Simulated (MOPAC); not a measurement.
# C2H3F2 (SMILES [CH2]C(F)F) at PM6-ORG

Aim: a geometry optimisation of C2H3F2. 

The calculation is run with MOPAC 23.2.5.

13 further runs of the same task are left out: 13 set aside as unsound or not needed.

**1. The molecule**

The species is C2H3F2 (7 atoms), meant as a doublet with charge 0. SMILES: `[CH2]C(F)F`. All atoms were displaced at random from a relaxed shape. The run starts from this shape.

Bond lengths: C1–C2 1.483 Å, C2–F3 1.364 Å, C2–F4 1.360 Å, C1–H5 1.071 Å, C1–H6 1.080 Å, C2–H7 1.072 Å. Angles: C1–C2–F3 111.5°, C1–C2–F4 109.4°, F3–C2–F4 107.5°, C1–C2–H7 112.5°, F3–C2–H7 107.9°, F4–C2–H7 107.9°, C2–C1–H5 120.3°, C2–C1–H6 118.5°, H5–C1–H6 120.7°.

**2. A structure relaxation at PM6-ORG**

File c2h3f2.mop:

```
PM6-ORG BONDS GRADIENTS UHF EF DOUBLET DISP GNORM=0.02 CYCLES=300 AUX(PRECISION=6) T=10M THREADS=1
C2H3F2

C     -0.472978     0.742752    -0.030677
C      0.354632    -0.487684    -0.006744
F      0.506485    -0.962449     1.263424
F     -0.258495    -1.458049    -0.735935
H     -1.050191     0.988623    -0.898076
H     -0.375222     1.445613     0.783550
H      1.331529    -0.333806    -0.419663
```

Run with:

```sh
mopac c2h3f2.mop
```

c2h3f2.out:

```text
MOPAC v23.2.5
PM6-ORG CALCULATION RESULTS
[...]
 *  GNORM      - EXIT WHEN GRADIENT NORM DROPS BELOW 0.020
[...]
           Empirical Formula: C2 H3 F2  =     7 atoms
      MOLECULAR POINT GROUP   :   C1
[...]
 CYCLE:     1 TIME:   0.008 TIME LEFT: 10.00M  GRAD.:    39.315 HEAT: -84.19131
[...]
 CYCLE:    35 TIME:   0.000 TIME LEFT: 10.00M  GRAD.:     0.018 HEAT: -85.58371
[...]
     SCF FIELD WAS ACHIEVED
[...]
                              SUM =        -85.58371 KCAL/MOL = FINAL HEAT OF FORMATION
          TOTAL ENERGY            =      -1216.80595 EV
          ELECTRONIC ENERGY       =      -2784.02850 EV
          CORE-CORE REPULSION     =       1567.22255 EV
          COSMO AREA              =         89.96 SQUARE ANGSTROMS
          COSMO VOLUME            =         72.39 CUBIC ANGSTROMS
          GRADIENT NORM           =          0.01780          =       0.00673 PER ATOM
          IONIZATION POTENTIAL    =         10.949290 EV
          ALPHA SOMO LUMO (EV)    =        -10.949  1.571
          BETA  SOMO LUMO (EV)    =        -13.167  0.016
          NO. OF ALPHA ELECTRONS  =         13
          NO. OF BETA  ELECTRONS  =         12
          MOLECULAR WEIGHT        =         65.0425         POINT GROUP:  Cs
[...]
                             CARTESIAN COORDINATES
   1    C       -0.449811717     0.764843932    -0.032846325
   2    C        0.366391885    -0.465445730    -0.024633368
   3    F        0.481890383    -0.973164939     1.226715792
   4    F       -0.249618071    -1.471097170    -0.692538821
   5    H       -1.086986671     0.989202117    -0.874356266
   6    H       -0.441131737     1.429259379     0.817455214
   7    H        1.381906394    -0.367888650    -0.437080227
           Empirical Formula: C2 H3 F2  =     7 atoms
      MOLECULAR POINT GROUP   :   Cs
[...]
              NET ATOMIC CHARGES AND DIPOLE CONTRIBUTIONS
  ATOM NO.   TYPE          CHARGE      No. of ELECS.   s-Pop       p-Pop
    1          C          -0.167056        4.1671     1.07758     3.08948
    2          C           0.445810        3.5542     1.05117     2.50302
    3          F          -0.256786        7.2568     1.97921     5.27758
    4          F          -0.256792        7.2568     1.97921     5.27759
    5          H           0.088214        0.9118     0.91179
    6          H           0.088221        0.9118     0.91178
    7          H           0.058389        0.9416     0.94161
 DIPOLE           X         Y         Z       TOTAL
 POINT-CHG.     0.599     2.326    -0.832     2.542
 HYBRID        -0.156    -0.329     0.145     0.391
 SUM            0.443     1.997    -0.687     2.158
[...]
                    (S**2)  =    0.759567
[...]
 * JOB ENDED NORMALLY *
[...]
```

Wall time 0.1 s (1 thread of Arm Neoverse N1, shared host).

Step by step:

| step | energy from the first frame kept (eV) | largest force (eV/Å) |
| --- | --- | --- |
| 0 | 0.0000 | 0.9445 |
| 2 | -0.0150 | 1.7232 |
| 4 | -0.0282 | 1.1210 |
| 6 | -0.0400 | 0.9209 |
| 8 | -0.0477 | 0.5129 |
| 10 | -0.0570 | 0.1451 |
| 12 | -0.0594 | 0.1032 |
| 14 | -0.0602 | 0.0282 |
| 16 | -0.0603 | 0.0086 |
| 18 | -0.0604 | 0.0066 |
| 20 | -0.0604 | 0.0037 |
| 22 | -0.0604 | 0.0018 |
| 24 | -0.0604 | 0.0008 |
| 26 | -0.0604 | 0.0012 |
| 28 | -0.0603 | 0.0189 |
| 30 | -0.0604 | 0.0021 |
| 32 | -0.0604 | 0.0012 |
| 34 | -0.0604 | 0.0004 |

After the run. Bond lengths: C1–C2 1.476 Å, C2–F3 1.355 Å, C2–F4 1.355 Å, C1–H5 1.079 Å, C1–H6 1.079 Å, C2–H7 1.100 Å. Angles: C1–C2–F3 111.4°, C1–C2–F4 111.4°, F3–C2–F4 102.5°, C1–C2–H7 115.7°, F3–C2–H7 107.5°, F4–C2–H7 107.5°, C2–C1–H5 120.3°, C2–C1–H6 120.3°, H5–C1–H6 119.4°.

**3. What came out**

At PM6-ORG:

| quantity | value |
| --- | --- |
| total energy at the end | -44.71679 Eh |
| dipole moment | 2.16 D |
| HOMO energy (over α and β) | -10.95 eV |
| LUMO energy (over α and β) | 0.02 eV |
| dispersion energy | -29.03 kJ/mol |
| heat of formation | -85.6 kcal/mol |
| ⟨S²⟩ | 0.760 |

**Reading.** At the final geometry: Bond lengths: C1–C2 1.476 Å, C2–F3 1.355 Å, C2–F4 1.355 Å, C1–H5 1.079 Å, C1–H6 1.079 Å, C2–H7 1.100 Å. Angles: C1–C2–F3 111.4°, C1–C2–F4 111.4°, F3–C2–F4 102.5°, C1–C2–H7 115.7°, F3–C2–H7 107.5°, F4–C2–H7 107.5°, C2–C1–H5 120.3°, C2–C1–H6 120.3°, H5–C1–H6 119.4°. The optimisation took 34 steps and changed the energy by -0.060 eV.
